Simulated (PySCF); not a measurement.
## Telling isomers of C₅H₇F apart by NMR

Level of theory: PBE0/pcSseg-1 with gauge-including orbitals, GFN2-xTB geometry, J couplings at B3LYP/pcJ-1 (spin–dipole term left out of most H,H and C,H couplings), in PySCF 2.14 (no relativistic terms, one conformer, in vacuum, averaged over atoms made equivalent by symmetry, fast rotation or ring inversion).

δ = σ(ref) − σ, references computed at the same level: $^{1}$H (σref 31.72), $^{13}$C (σref 186.93) against TMS. Multiplet labels drop J under 1 Hz and among equivalent protons, and merge close values. Unscaled 3J(H,H) run several per cent high. Splittings of carbon signals by F and P are missing where no couplings were computed. Where no couplings were computed, multiplicities follow the n + 1 count of equivalent neighbours, and m marks all less simple cases (inequivalent or close neighbours, rings, F or P nearby). One-bond C–F couplings are unscaled and too large by tens of Hz. Shifts are as computed. Against solution values, carbons near 30 ppm lie about +3 ppm off and those near 130 ppm about +5 ppm. Of 1211 compounds with measured shifts, 218 miss one by over three times the rms of a fit or turn the order of signals round; such compounds aren't used in these exercises.

(1) Tabulate the signals of `C=C/C=C(\C)F`, `C[C@@H]1C=C[C@H]1F`, `C=CC/C=C/F` and their relative energies.

(2) What is the quickest way to tell C=C/C=C(\C)F from C=CC/C=C/F?

(3) What is the quickest way to tell C[C@@H]1C=C[C@H]1F from C=CC/C=C/F?

(4) What is the quickest way to tell C=C/C=C(\C)F from C[C@@H]1C=C[C@H]1F?

Results:

(1) 
| SMILES | carbon types | δC | δH | E rel. (kcal/mol) |
| --- | --- | --- | --- | --- |
| C=C/C=C(\C)F | 1×C 2×CH 1×CH2 1×CH3 | 171.7, 138.2, 122.1, 117.2, 16.8 | 6.47 (dt, 1H), 6.05 (ddq, 1H), 5.43 (dq, 1H), 5.29 (dq, 1H), 2.13 (dq, 3H) | 0.0 |
| C[C@@H]1C=C[C@H]1F | 4×CH 1×CH3 | 154.0, 144.5, 96.1, 50.5, 18.8 | 6.65 (ddt, 1H), 6.40 (ddd, 1H), 4.93 (dd, 1H), 3.00 (dqt, 1H), 1.18 (dd, 3H) | 11.8 |
| C=CC/C=C/F | 3×CH 2×CH2 | 158.8, 145.9, 121.4, 117.1, 37.5 | 6.86 (m, 1H), 6.17 (m, 1H), 5.68 (m, 1H), 5.39 (m, 1H), 5.28 (m, 1H), 2.73 (m, 2H) | 11.5 |

Energies are electronic energies at PBE0/pcSseg-1 on these geometries, without zero-point or thermal terms, each for the one conformer computed, which needn't be the lowest.

(2) Both give the same number of carbon signals, but DEPT or the intensities differ. The first has a fully substituted alkene carbon (C) at 171.7 ppm, the second an allylic sp3 CH2 at 37.5 ppm. Their most deshielded carbons lie at 171.7 and 158.8 ppm.

(3) Both give the same number of carbon signals, but DEPT or the intensities differ. The first has an allylic sp3 CH at 50.5 ppm, the second a terminal =CH2 carbon at 121.4 ppm. Their most deshielded carbons lie at 154.0 and 158.8 ppm.

(4) Both give the same number of carbon signals, but DEPT or the intensities differ. The first has a fully substituted alkene carbon (C) at 171.7 ppm, the second an allylic sp3 CH at 50.5 ppm. Their most deshielded carbons lie at 171.7 and 154.0 ppm.

Wall times with 13 atoms in the input: PBE0/pcSseg-1 NMR shielding (3 runs), 10 to 12 s each; B3LYP/pcJ-1 indirect spin-spin coupling (2 runs), 29 to 38 s each. They ran on one thread of Arm Neoverse V2 (where recorded). The times give a sense of scale, and aren't a controlled comparison. Some hosts were shared, so the times are rough.
